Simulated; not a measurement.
Input file:

```yaml
crystal:
  periodic: [false, false, false]
  atoms:
    - {symbol: C, position_ang: [0.127103, -0.217333, -0.744404]}
    - {symbol: Ge, position_ang: [-0.037743, 0.061178, 1.032616]}
    - {symbol: Si, position_ang: [0.038883, -0.016393, -2.419706]}
    - {symbol: H, position_ang: [0.122015, -1.362458, 1.875362]}
basis:
  gaussian: {orbitals: STO-3G}
magnetization: {spin_polarized: false, initial_magnetization: 1}
correlation: {method: fic_nevpt4_sd, electrons: valence, active_space: {window: {electrons: 1, orbitals: 3}}}
scf: {lower_state_search: full}
```

```sh
$ dft run in.yaml --threads 1 --pin off --events-out ev --progress --plain --max-ram 2393MiB
```

Task: Roughly how long does this take on 1 thread of Intel Xeon, shared host, and how much host memory?

Result: 11 s wall and 0.1 GiB.

```
347 factors; integrals over basis functions are off by at most 2.8e-5 eV
mean field evaluation 1: about -64628.9483 eV, gradient 1.6e1 eV
mean field evaluation 2: about -64628.9692 eV, gradient 1.6e1 eV
mean field evaluation 4: about -64630.2282 eV, gradient 2.2e0 eV
mean field evaluation 8: about -64630.4527 eV, gradient 2.2e-1 eV
mean field evaluation 16: about -64630.4523 eV, gradient 3.2e-1 eV
mean field evaluation 32: about -64629.6376 eV, gradient 3.8e-1 eV
mean field evaluation 64: about -64560.1678 eV, gradient 3.8e1 eV
mean field evaluation 96: about -64628.2736 eV, gradient 1.2e1 eV
mean field evaluation 128: about -64630.2346 eV, gradient 2.4e0 eV
mean field -64630.45382144 eV, -2375.1253698430 hartree, gradient 7.3e-6 eV, S^2 0.750000; 13 other end points of the search recorded, 0 dependent functions left out
reference -64630.45382144 eV, -2375.1253698430 hartree; 27, 26 occupied and 6, 7 virtual orbitals, 347 factors
state -64630.45382144 eV, -2375.1253698430 hartree
state -64630.45382144 eV, -2375.1253698430 hartree; corrected -64635.00136042 eV, -2375.2924888179 hartree
WARN: 2 active orbitals are nearly empty or full. The corrections depend on them more than the energy does, and are more stable in an active space without them
Total energy: -64635.00136042 eV, -2375.2924888179 hartree
```

Natural occupations: 1.0000 0.0000 0.0000.
